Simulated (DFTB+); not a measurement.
**triplet C5H9N at 3 levels**

Aim: a comparison of 3 runs (DFTB2, DFTB2-D4, DFTB3-D3(BJ)) of triplet C5H9N. 

The calculation is run with DFTB+ 25.1.

1 further run of the same task is left out (set aside as unsound or not needed).

### Step 1. The structure to begin with

The species is C5H9N (15 atoms), meant as a triplet with charge 0. As SMILES of the parent species, `CC(C)(C)C#N`. The coordinates come from a PBE0-D4/def2-TZVP relaxation. That shape belongs to the parent species and isn't relaxed for this state.

Bond lengths: C1–C2 1.531 Å, C2–C3 1.531 Å, C2–C4 1.531 Å, C2–C5 1.466 Å, C5–N6 1.150 Å, C1–H7 1.093 Å, C1–H8 1.091 Å, C1–H9 1.091 Å, C3–H10 1.091 Å, C3–H11 1.093 Å, C3–H12 1.091 Å, C4–H13 1.091 Å, C4–H14 1.093 Å, C4–H15 1.091 Å. Some angles: C1–C2–C3 110.4°, C1–C2–C4 110.4°, C1–C2–C5 108.6°, C3–C2–C4 110.4°, C3–C2–C5 108.6°, C4–C2–C5 108.6°, C2–C5–N6 180.0°, C2–C1–H7 109.3°, C2–C1–H8 111.1°, C2–C1–H9 111.1°.

### Step 2. Energy and forces at DFTB2 (run 1)

The input, dftb_in.hsd:

```
# DFTB2 energy and gradient
Geometry {
  TypeNames {
    "C" "N" "H"
  }
  TypesAndCoordinates [Angstrom] {
    1 -0.570320 -0.557460 1.247450
    1 -0.057950 0.186120 0.011010
    1 1.472110 0.153660 -0.034410
    1 -0.641880 -0.431590 -1.262420
    1 -0.492870 1.583980 0.093630
    2 -0.833980 2.680430 0.158520
    3 -0.252250 -1.601440 1.197460
    3 -1.659980 -0.529960 1.298830
    3 -0.171850 -0.117930 2.163310
    3 1.850770 0.692510 -0.904480
    3 1.808650 -0.883880 -0.096200
    3 1.901360 0.603760 0.862200
    3 -0.295270 0.098740 -2.150890
    3 -0.323950 -1.474260 -1.335440
    3 -1.732620 -0.402690 -1.248560
  }
}

Hamiltonian = DFTB {
  SCC = Yes
  SlaterKosterFiles = Type2FileNames {
    Prefix = "slakos/"
    Separator = ""
    Suffix = ".spl"
    LowerCaseTypeName = Yes
  }
  MaxAngularMomentum {
    C = "p"
    N = "p"
    H = "s"
  }
  Charge = 0
  SCCTolerance = 1e-08
  MaxSCCIterations = 300
  Filling = Fermi {
    Temperature [K] = 300
  }
  SpinPolarisation = Colinear {
    UnpairedElectrons = 2
  }
  SpinConstants {
    ShellResolvedSpin = No
    C = -0.023
    N = -0.026
    H = -0.072
  }
}

Analysis {
  PrintForces = Yes
}

Options {
  WriteResultsTag = Yes
}

ParserOptions {
  ParserVersion = 14
}
```

Run with:

```sh
$ dftb+ > output.log
```

Output:

```text
|  DFTB+ development version (commit: a23bfb2)

Reading input file 'dftb_in.hsd'
Parser version: 14

--------------------------------------------------------------------------------
Reading SK-files:
./slakos/cc.spl
./slakos/cn.spl
./slakos/ch.spl
./slakos/nn.spl
./slakos/nh.spl
./slakos/hh.spl
Done.

Processed input in HSD format written to 'dftb_pin.hsd'

Starting initialization...
--------------------------------------------------------------------------------
OpenMP threads:              1
Chosen random seed:          1190635811
Current stacksize:           unlimited
Mode:                        Static calculation
Self consistent charges:     Yes
SCC-tolerance:                 0.100000E-07
Max. scc iterations:                    300
Shell resolved Hubbard:      No
Spin polarisation:           Yes
Nr. of up electrons:            18.000000
Nr. of down electrons:          16.000000
Periodic boundaries:         No
Electronic solver:           Relatively robust
Mixer:                       Broyden mixer
Mixing parameter:                  0.200000
Nr. of chrg. vec. in memory:            300
Max. SCC-cycles:                        300
Electronic temperature:              0.950045E-03 H      0.258520E-01 eV
Initial charges:             Set automatically (system chrg:   0.000E+00)
Included shells:             C:  s, p
                             N:  s, p
                             H:  s
Spin coupling constants:     C   1(s)-1(s):  -0.230000E-01
                             C   1(s)-2(p):  -0.230000E-01
                             C   2(p)-1(s):  -0.230000E-01
                             C   2(p)-2(p):  -0.230000E-01
                             N   1(s)-1(s):  -0.260000E-01
                             N   1(s)-2(p):  -0.260000E-01
                             N   2(p)-1(s):  -0.260000E-01
                             N   2(p)-2(p):  -0.260000E-01
                             H   1(s)-1(s):  -0.720000E-01
Extra options:
                             Mulliken analysis
                             Force calculation
Force type                   original

--------------------------------------------------------------------------------

***  Geometry step: 0

 iSCC Total electronic   Diff electronic      SCC error
    1   -0.14332426E+02    0.00000000E+00    0.74569631E+00
    2   -0.13782087E+02   -0.14332426E+02    0.11402117E+01
    3   -0.14437365E+02    0.55033823E+00    0.51538520E+00
[... 19 lines of this table left out ...]
   23   -0.14492024E+02   -0.28350655E-11    0.73889108E-08

Total Energy:                      -14.0508662849 H         -382.3435 eV
Extrapolated to 0K:                -14.0521837415 H         -382.3794 eV
Total Mermin free energy:          -14.0535011981 H         -382.4152 eV
Force related energy:              -14.0535011981 H         -382.4152 eV

--------------------------------------------------------------------------------
--------------------------------------------------------------------------------
SCC                                    +       0.04 ( 91.9%)       0.05 ( 93.1%)
--------------------------------------------------------------------------------
Missing                                +       0.00 (  8.1%)       0.00 (  6.9%)
Total                                  =       0.04 (100.0%)       0.06 (100.0%)
--------------------------------------------------------------------------------
```

detailed.out:

```text
Fermi distribution function

Calculation with static geometry

********************************************************************************
 iSCC Total electronic   Diff electronic      SCC error
   23   -0.14492024E+02   -0.28350655E-11    0.73889108E-08
********************************************************************************

 Total charge:    -0.00000000

 Atomic gross charges (e)
 Atom           Charge
    1      -0.19220805
    2       0.16902784
    3      -0.19220529
    4      -0.19221821
    5      -0.02562541
    6      -0.20511940
    7       0.06307868
    8       0.07485334
    9       0.07485475
   10       0.07485167
   11       0.06307733
   12       0.07485301
   13       0.07485451
   14       0.06307449
   15       0.07485074

Nr. of electrons (up):     18.00000000
Atom populations (up)
 Atom       Population
    1       2.12492745
    2       1.91795097
    3       2.12496109
    4       2.12495377
    5       2.44262210
    6       3.08256667
    7       0.46947426
    8       0.46226727
[... 149 lines left out ...]
Band energy:                        -7.3010214357 H         -198.6709 eV
[... 7 lines left out ...]
Band energy:                        -6.8264772594 H         -185.7579 eV
[... 5 lines left out ...]
Energy H0:                         -14.4822784401 H         -394.0828 eV
Energy SCC:                          0.0108492696 H            0.2952 eV
Energy SPIN:                        -0.0205946111 H           -0.5604 eV
Total Electronic energy:           -14.4920237816 H         -394.3480 eV
Repulsive energy:                    0.4411574967 H           12.0045 eV
Total energy:                      -14.0508662849 H         -382.3435 eV
Extrapolated to 0:                 -14.0521837415 H         -382.3794 eV
Total Mermin free energy:          -14.0535011981 H         -382.4152 eV
Force related energy:              -14.0535011981 H         -382.4152 eV

Non-constrained calculation

SCC converged

Total Forces
    1      0.001349286467     -0.008141411434      0.001557665986
    2     -0.011693461579      0.037579907433      0.002236788991
    3      0.004623961934     -0.007006258098     -0.000481335280
[... 11 lines of this table left out ...]
   15     -0.003035267707      0.000291022556      0.000839238945

Maximal derivative component:        0.420397E+00 au

Dipole moment:    0.36592854   -1.17605534   -0.06951007 au
Dipole moment:    0.93009764   -2.98923475   -0.17667699 Debye
```

It took 0.12 s on 1 thread of AMD EPYC 7R43 (Zen 3), shared host.

### Step 3. Energy and gradient at DFTB2-D4 (run 2)

The input, geo.gen:

```
15 C
C N H
   1  1     -0.570320     -0.557460      1.247450
   2  1     -0.057950      0.186120      0.011010
   3  1      1.472110      0.153660     -0.034410
   4  1     -0.641880     -0.431590     -1.262420
   5  1     -0.492870      1.583980      0.093630
   6  2     -0.833980      2.680430      0.158520
   7  3     -0.252250     -1.601440      1.197460
   8  3     -1.659980     -0.529960      1.298830
   9  3     -0.171850     -0.117930      2.163310
  10  3      1.850770      0.692510     -0.904480
  11  3      1.808650     -0.883880     -0.096200
  12  3      1.901360      0.603760      0.862200
  13  3     -0.295270      0.098740     -2.150890
  14  3     -0.323950     -1.474260     -1.335440
  15  3     -1.732620     -0.402690     -1.248560
```

The input, dftb_in.hsd:

```
# DFTB2 energy and gradient
Geometry = GenFormat {
  <<< "geo.gen"
}
Hamiltonian = DFTB {
  SCC = Yes
  SlaterKosterFiles = Type2FileNames {
    Prefix = "slakos/"
    Separator = ""
    Suffix = ".spl"
    LowerCaseTypeName = Yes
  }
  MaxAngularMomentum = {
    C = "p"
    N = "p"
    H = "s"
  }
  SCCTolerance = 1e-08
  MaxSCCIterations = 300
  Filling = Fermi {
    Temperature [Kelvin] = 300
  }
  SpinPolarisation = Colinear {
    UnpairedElectrons = 2
  }
  SpinConstants = {
    ShellResolvedSpin = No
    C = -0.023
    N = -0.026
    H = -0.072
  }
  Dispersion = DftD4 {
    s6 = 1.0
    s8 = 1.2916225
    s9 = 0.0
    a1 = 0.5965326
    a2 = 4.8778602
  }
}
Analysis = {
  PrintForces = Yes
}
Options = {
  WriteResultsTag = Yes
}
ParserOptions = {
  ParserVersion = 14
}
```

Run with:

```sh
$ dftb+ > output.log
```

Output:

```text
|  DFTB+ development version (commit: a23bfb2)

Reading input file 'dftb_in.hsd'
Parser version: 14

--------------------------------------------------------------------------------
Reading SK-files:
./slakos/cc.spl
./slakos/cn.spl
./slakos/ch.spl
./slakos/nn.spl
./slakos/nh.spl
./slakos/hh.spl
Done.

Processed input in HSD format written to 'dftb_pin.hsd'

Starting initialization...
--------------------------------------------------------------------------------
OpenMP threads:              1
Chosen random seed:          1190636427
Current stacksize:           unlimited
Mode:                        Static calculation
Self consistent charges:     Yes
SCC-tolerance:                 0.100000E-07
Max. scc iterations:                    300
Shell resolved Hubbard:      No
Spin polarisation:           Yes
Nr. of up electrons:            18.000000
Nr. of down electrons:          16.000000
Periodic boundaries:         No
Electronic solver:           Relatively robust
Mixer:                       Broyden mixer
Mixing parameter:                  0.200000
Nr. of chrg. vec. in memory:            300
Max. SCC-cycles:                        300
Electronic temperature:              0.950045E-03 H      0.258520E-01 eV
[... 1 set-up line as earlier in the session ...]
Included shells:             C:  s, p
                             N:  s, p
                             H:  s
Using DFT-D4 dispersion corrections
Spin coupling constants:     C   1(s)-1(s):  -0.230000E-01
                             C   1(s)-2(p):  -0.230000E-01
                             C   2(p)-1(s):  -0.230000E-01
                             C   2(p)-2(p):  -0.230000E-01
                             N   1(s)-1(s):  -0.260000E-01
                             N   1(s)-2(p):  -0.260000E-01
                             N   2(p)-1(s):  -0.260000E-01
                             N   2(p)-2(p):  -0.260000E-01
                             H   1(s)-1(s):  -0.720000E-01
Extra options:
                             Mulliken analysis
                             Force calculation
Force type                   original

--------------------------------------------------------------------------------

***  Geometry step: 0

 iSCC Total electronic   Diff electronic      SCC error
    1   -0.14332426E+02    0.00000000E+00    0.74569631E+00
    2   -0.13782087E+02   -0.14332426E+02    0.11402117E+01
    3   -0.14437365E+02    0.55033823E+00    0.51538520E+00
[... 19 lines of this table left out ...]
   23   -0.14492024E+02   -0.28350655E-11    0.73889108E-08

Total Energy:                      -14.0562745292 H         -382.4907 eV
Extrapolated to 0K:                -14.0575919857 H         -382.5265 eV
Total Mermin free energy:          -14.0589094423 H         -382.5624 eV
Force related energy:              -14.0589094423 H         -382.5624 eV

--------------------------------------------------------------------------------
--------------------------------------------------------------------------------
SCC                                    +       0.04 ( 90.9%)       0.06 ( 93.3%)
--------------------------------------------------------------------------------
Missing                                +       0.00 (  9.1%)       0.00 (  6.7%)
Total                                  =       0.04 (100.0%)       0.06 (100.0%)
--------------------------------------------------------------------------------
```

detailed.out:

```text
Fermi distribution function

Calculation with static geometry

********************************************************************************
 iSCC Total electronic   Diff electronic      SCC error
   23   -0.14492024E+02   -0.28350655E-11    0.73889108E-08
********************************************************************************

 Total charge:    -0.00000000

 Atomic gross charges (e)
 Atom           Charge
    1      -0.19220805
    2       0.16902784
    3      -0.19220529
    4      -0.19221821
    5      -0.02562541
    6      -0.20511940
    7       0.06307868
    8       0.07485334
    9       0.07485475
   10       0.07485167
   11       0.06307733
   12       0.07485301
   13       0.07485451
   14       0.06307449
   15       0.07485074

Nr. of electrons (up):     18.00000000
Atom populations (up)
 Atom       Population
    1       2.12492745
    2       1.91795097
    3       2.12496109
    4       2.12495377
    5       2.44262210
    6       3.08256667
    7       0.46947426
    8       0.46226727
[... 149 lines left out ...]
Band energy:                        -7.3010214357 H         -198.6709 eV
[... 7 lines left out ...]
Band energy:                        -6.8264772594 H         -185.7579 eV
[... 5 lines left out ...]
Energy H0:                         -14.4822784401 H         -394.0828 eV
Energy SCC:                          0.0108492696 H            0.2952 eV
Energy SPIN:                        -0.0205946111 H           -0.5604 eV
Total Electronic energy:           -14.4920237816 H         -394.3480 eV
Repulsive energy:                    0.4411574967 H           12.0045 eV
Dispersion energy:                  -0.0054082442 H           -0.1472 eV
Total energy:                      -14.0562745292 H         -382.4907 eV
Extrapolated to 0:                 -14.0575919857 H         -382.5265 eV
Total Mermin free energy:          -14.0589094423 H         -382.5624 eV
Force related energy:              -14.0589094423 H         -382.5624 eV

Non-constrained calculation

SCC converged

Total Forces
    1      0.001378640997     -0.008071443191      0.001473791047
    2     -0.011696155901      0.037588568556      0.002237301276
    3      0.004512927043     -0.006985164786     -0.000477092209
[... 11 lines of this table left out ...]
   15     -0.003015575241      0.000302537869      0.000863568143

Maximal derivative component:        0.420447E+00 au

Dipole moment:    0.36592854   -1.17605534   -0.06951007 au
Dipole moment:    0.93009764   -2.98923475   -0.17667699 Debye
```

It took 0.14 s on 1 thread of AMD EPYC 7R43 (Zen 3), shared host.

(Part 1 of 2 ends here.)
